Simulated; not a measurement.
The cluster C₄H⁺. The state is a singlet with charge 1. Geometry PBE0-D4/def2-TZVP.

```xyz
5

C     1.261   -0.351    0.153
C     0.070   -0.020    0.008
C    -2.454    0.684   -0.298
C    -1.169    0.326   -0.141
H     2.293   -0.639    0.278
```

The restricted singlet is unstable towards broken spin symmetry at other levels; at PBE-D4/def2-TZVP, PBE0-D4/def2-TZVP, ωB97X-V/def2-TZVP this wasn't settled. At PBE-D4/def2-TZVP an occupied level lies above an empty one. Another isomer (triplet) lies 0.55 eV lower at PBE0-D4/def2-TZVP; other spin states weren't run for this one.

(1) Estimate the orbital energies around the gap (eV) with PBE-D4/def2-TZVP, PBE0-D4/def2-TZVP, ωB97X-V/def2-TZVP.

Results:

(1) 
| orbital | PBE-D4/def2-TZVP | PBE0-D4/def2-TZVP | ωB97X-V/def2-TZVP |
| --- | --- | --- | --- |
| HOMO−9 | -278.43 | -287.72 | -288.90 |
| HOMO−8 | -278.37 | -287.62 | -288.67 |
| HOMO−7 | -28.38 | -30.99 | -33.87 |
| HOMO−6 | -26.47 | -28.90 | -31.69 |
| HOMO−5 | -23.84 | -25.95 | -28.59 |
| HOMO−4 | -20.90 | -22.76 | -25.39 |
| HOMO−3 | -17.02 | -18.10 | -20.70 |
| HOMO−2 | -16.67 | -17.94 | -20.11 |
| HOMO−1 | -13.91 | -15.65 | -18.35 |
| HOMO | -13.78 | -14.87 | -17.08 |
| LUMO | -14.14 | -13.12 | -10.80 |
| LUMO+1 | -9.88 | -8.65 | -6.42 |
| LUMO+2 | -9.57 | -8.53 | -5.92 |
| LUMO+3 | -5.13 | -3.72 | -1.61 |
| LUMO+4 | -4.83 | -3.51 | -1.01 |
| LUMO+5 | -4.78 | -3.45 | -0.88 |

Wall times with 5 atoms in the input: PBE-D4/def2-TZVP single point, 8 s; PBE0-D4/def2-TZVP single point, 8 s; wB97X-V/def2-TZVP single point, 10 s. They ran on 4 threads of Arm Neoverse V1. Launch command: `dft run in.yaml --threads 4 --pin off --events-out ev --progress --plain --max-ram 3916MiB`. The times give a sense of scale, and aren't a controlled comparison. The hosts were shared, and the program was a development build.
